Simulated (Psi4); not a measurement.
# UCCSD/cc-pVTZ run of C2HO (ethynyloxy radical)

Aim: the vertical doublet–quartet gap of C2HO (ethynyloxy radical) at UCCSD/cc-pVTZ, from 2 runs. 

Program for the calculation: Psi4 1.11.

1 further run of the same task is left out (set aside as unsound or not needed).

### Step 1. The system as given

The species is C2HO (4 atoms), meant as a doublet with charge 0. As SMILES, `C#C[O]`. Geometry: relaxed at PBE0-D4/def2-TZVP.

Bond lengths: C1–C2 1.288 Å, C2–O3 1.167 Å, C1–H4 1.072 Å. Angles: C1–C2–O3 170.9°, C2–C1–H4 137.7°.

### Step 2. A single-point energy at UCCSD/cc-pVTZ

Contents of job.json:

```json
{
  "schema_name": "qcschema_input",
  "schema_version": 1,
  "molecule": {
    "schema_name": "qcschema_molecule",
    "schema_version": 2,
    "symbols": ["C", "C", "O", "H"],
    "geometry": [-1.06297095, 0.41082646, -0.78952757, 0.64685325, -0.74946538, 0.49586414, 2.01973928, -2.09098196, 1.58132282, -1.49874179, 2.31585937, -1.32583185],
    "molecular_charge": 0,
    "molecular_multiplicity": 2,
    "fix_symmetry": "c1"
  },
  "driver": "energy",
  "model": {
    "method": "ccsd",
    "basis": "cc-pVTZ"
  },
  "keywords": {
    "reference": "uhf",
    "puream": true,
    "e_convergence": 1e-09,
    "d_convergence": 1e-08,
    "scf_type": "pk",
    "num_frozen_docc": 3,
    "maxiter": 200
  }
}
```

Launch:

```bash
$ psi4 --qcschema job.json -n 1 --memory 1600MB
```

stdout, shortened:

```text
[...]
  Running in c1 symmetry.
[...]
  Nuclear repulsion =   52.604309614019783
[...]
  Multiplicity = 2
[...]
  Nalpha       = 11
  Nbeta        = 10
[...]
    Number of basis functions: 104
[...]
   @UHF iter   1:  -151.09084733475279   -9.12568e-01   3.05664e-03 DIIS/ADIIS
[...]
   @UHF iter  19:  -151.14059489636031   -1.11129e-11   7.84539e-09 DIIS
[...]
   @S^2 Observed:                8.115598632E-01
[...]
    Orbital Energies [Eh]
    ---------------------
    Alpha Occupied:
       1A    -20.652963     2A    -11.377963     3A    -11.278846
       4A     -1.499021     5A     -1.079505     6A     -0.775597
       7A     -0.710189     8A     -0.684465     9A     -0.645456
      10A     -0.440871    11A     -0.412745
    Alpha Virtual:
      12A      0.146666    13A      0.172006    14A      0.195034
      15A      0.248312    16A      0.345182    17A      0.394099
      18A      0.431333    19A      0.466737    20A      0.499739
      21A      0.513425    22A      0.546369    23A      0.640094
      24A      0.690101    25A      0.691503    26A      0.736490
[...]
  @UHF Final Energy:  -151.14059489636031
   => Energetics <=
    Nuclear Repulsion Energy =             52.6043096140197832
    One-Electron Energy =                -309.1409676591256357
    Two-Electron Energy =                 105.3960631487455402
    Total Energy =                       -151.1405948963603123
  UHF NO Occupations:
  HONO-2 :    9  A 1.9922806
  HONO-1 :   10  A 1.9793559
[...]
 Multipole Moments:
 ------------------------------------------------------------------------------------
     Multipole            Electronic (a.u.)      Nuclear  (a.u.)        Total (a.u.)
 ------------------------------------------------------------------------------------
 L = 1.  Multiply by 2.5417464519 to convert [e a0] to [Debye]
 Dipole X            :          0.9451420           -1.0521430           -0.1070010
 Dipole Y            :         -0.8694376            1.5713089            0.7018713
 Dipole Z            :          0.7400639           -0.9021909           -0.1621270
 Magnitude           :                                                    0.7282566
[...]
      * MP2 total energy                      = -151.642021476502691
[...]
      * CCSD total energy                     = -151.654501439112551
[...]
```

The result, in JSON:

```text
{
 "driver": "energy",
 "model": {
  "method": "ccsd",
  "basis": "cc-pVTZ"
 },
 "success": true,
 "return_result": -151.65450143911255,
 "properties": {
  "calcinfo_nbasis": 104,
  "calcinfo_nmo": 104,
  "calcinfo_nalpha": 11,
  "calcinfo_nbeta": 10,
  "calcinfo_natom": 4,
  "nuclear_repulsion_energy": 52.60430961401978,
  "return_energy": -151.65450143911255,
  "scf_one_electron_energy": -309.14096765912564,
  "scf_two_electron_energy": 105.39606314874554,
  "scf_dipole_moment": [-0.10700104152574907, 0.701871325468413, -0.16212697956583133],
  "scf_total_energy": -151.1405948963603,
  "scf_iterations": 19,
  "mp2_same_spin_correlation_energy": -0.129608706692297,
  "mp2_opposite_spin_correlation_energy": -0.3718178734489447,
  "mp2_singles_energy": -1.739514551901246e-26,
  "mp2_doubles_energy": -0.5014265801412416,
  "mp2_correlation_energy": -0.5014265801412416,
  "mp2_total_energy": -151.6420214765027,
  "ccsd_same_spin_correlation_energy": -0.11538956650968042,
  "ccsd_opposite_spin_correlation_energy": -0.39851697624140936,
  "ccsd_singles_energy": -4.242775823146328e-17,
  "ccsd_doubles_energy": -0.5139065427510898,
  "ccsd_correlation_energy": -0.5139065427510898,
  "ccsd_total_energy": -151.65450143911255,
  "ccsd_iterations": 25
 }
}
```

Run time: 2.1 min. Hardware: 1 thread of Intel Xeon Platinum 8259CL at 2.50GHz (Skylake/Cascade Lake), shared host; peak memory 1.4 GiB.

### Step 3. The quartet at the same level

Contents of run.py:

```python
import numpy as np
from ase.calculators.psi4 import Psi4
from ase import Atoms

atoms = Atoms(['C', 'C', 'O', 'H'], positions=[
    [-0.562500, 0.217400, -0.417800],
    [0.342300, -0.396600, 0.262400],
    [1.068800, -1.106500, 0.836800],
    [-0.793100, 1.225500, -0.701600],
])
calc = Psi4(atoms=atoms, method='ccsd', basis='cc-pVTZ', memory='1600MB', num_threads=1, charge=0, multiplicity=4, label='psi4-calc', reference='uhf')
calc.psi4.set_options({'puream': True, 'e_convergence': 1e-09, 'd_convergence': 1e-08, 'scf_type': 'pk', 'num_frozen_docc': 3, 'maxiter': 200})
atoms.calc = calc

print(f'energy: {atoms.get_potential_energy():.6f} eV')
```

Launch:

```bash
$ python run.py
```

psi4-calc.dat, shortened:

```text
[...]
  Running in c1 symmetry.
[...]
  Nuclear repulsion =   52.604309608544852
[...]
  Multiplicity = 4
[...]
  Nalpha       = 12
  Nbeta        = 9
[...]
    Number of basis functions: 104
[...]
   @UHF iter   1:  -150.94608086055402   -7.67802e-01   2.84816e-03 ADIIS/DIIS
[...]
   @UHF iter  17:  -151.00466363507829   -5.82645e-12   7.90161e-09 DIIS
[...]
   @S^2 Observed:                3.810267260E+00
[...]
    Orbital Energies [Eh]
    ---------------------
    Alpha Occupied:
       1A    -20.631459     2A    -11.335304     3A    -11.297255
       4A     -1.479527     5A     -1.128816     6A     -0.794021
       7A     -0.729640     8A     -0.699220     9A     -0.658221
      10A     -0.555576    11A     -0.482155    12A     -0.229385
    Alpha Virtual:
      13A      0.146880    14A      0.201337    15A      0.246328
      16A      0.320550    17A      0.379887    18A      0.402783
      19A      0.427636    20A      0.500489    21A      0.501470
      22A      0.522098    23A      0.619998    24A      0.664825
      25A      0.686061    26A      0.716293    27A      0.799057
[...]
  @UHF Final Energy:  -151.00466363507829
   => Energetics <=
    Nuclear Repulsion Energy =             52.6043096085448525
    One-Electron Energy =                -309.2122671744849640
    Two-Electron Energy =                 105.6032939308618381
    Total Energy =                       -151.0046636350782876
  UHF NO Occupations:
  HONO-2 :   10  A 1.0000000
  HONO-1 :   11  A 1.0000000
[...]
 Multipole Moments:
 ------------------------------------------------------------------------------------
     Multipole            Electronic (a.u.)      Nuclear  (a.u.)        Total (a.u.)
 ------------------------------------------------------------------------------------
 L = 1.  Multiply by 2.5417464519 to convert [e a0] to [Debye]
 Dipole X            :          0.4767139           -1.0521430           -0.5754291
 Dipole Y            :         -0.9922468            1.5713089            0.5790621
 Dipole Z            :          0.4450847           -0.9021909           -0.4571062
 Magnitude           :                                                    0.9356162
[...]
      * MP2 total energy                      = -151.462639491646854
[...]
      * CCSD total energy                     = -151.482820678321048
```

On the terminal:

```text
energy: -4122.057510 eV
```

Run time: 1.9 min. Hardware: 1 thread of Intel Xeon Platinum 8259CL at 2.50GHz (Skylake/Cascade Lake), shared host; peak memory 1.4 GiB.

### Step 4. What came out

Level: UCCSD/cc-pVTZ, 3 core orbitals frozen.

| quantity | value |
| --- | --- |
| doublet: total energy | -151.65450 Eh |
| doublet: HOMO energy (Hartree–Fock orbitals) (highest over α and β) | -10.14 eV |
| doublet: LUMO energy (Hartree–Fock orbitals) (lowest over α and β) | 0.53 eV |
| doublet: correlation energy (3 core orbitals frozen) | -513.9 mEh |
| doublet: ⟨S²⟩ of the reference determinant | 0.812 |
| doublet: T1 diagnostic | 0.033 |
| quartet: total energy | -151.48282 Eh |
| quartet: HOMO energy (Hartree–Fock orbitals) (highest over α and β) | -6.24 eV |
| quartet: LUMO energy (Hartree–Fock orbitals) (lowest over α and β) | 0.66 eV |
| quartet: correlation energy (3 core orbitals frozen) | -478.2 mEh |
| quartet: ⟨S²⟩ of the reference determinant | 3.810 |
| quartet: T1 diagnostic | 0.034 |
| vertical energy of the quartet above the doublet | 4.672 eV |

What this shows: At this shape the quartet lies 4.67 eV (108 kcal/mol) above the doublet.
